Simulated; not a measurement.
System: PbCl2 (Pnma, No. 62). Method: PBE-D3(BJ) (PAW).

Settings: plane-wave cutoff 520 eV, 8×6×4 k mesh (along the axes of the cell as run), Fermi–Dirac smearing 0.01 eV, scalar-relativistic PAW data made under PBE.

The volume scan:

```csv
V (Å³/atom),E − E_lowest (meV/atom)
25.164,4.13
25.689,0.98
26.213,0.00
26.737,0.87
27.261,3.27
```

Problem. Estimate the bulk modulus and its pressure derivative from these points.

Solution. V0 = 26.214 Å³/atom, B0 = 28.0 GPa, B′ = 7.5 (fit to the energies at full precision).

Shape and atoms are relaxed at each volume.

Note: the bulk modulus comes from volumes at which shape and atoms were relaxed.

Spin–orbit coupling is not included; it can shift volumes and moduli of such heavy elements.

The computed numbers hold no vibrational or temperature effects.
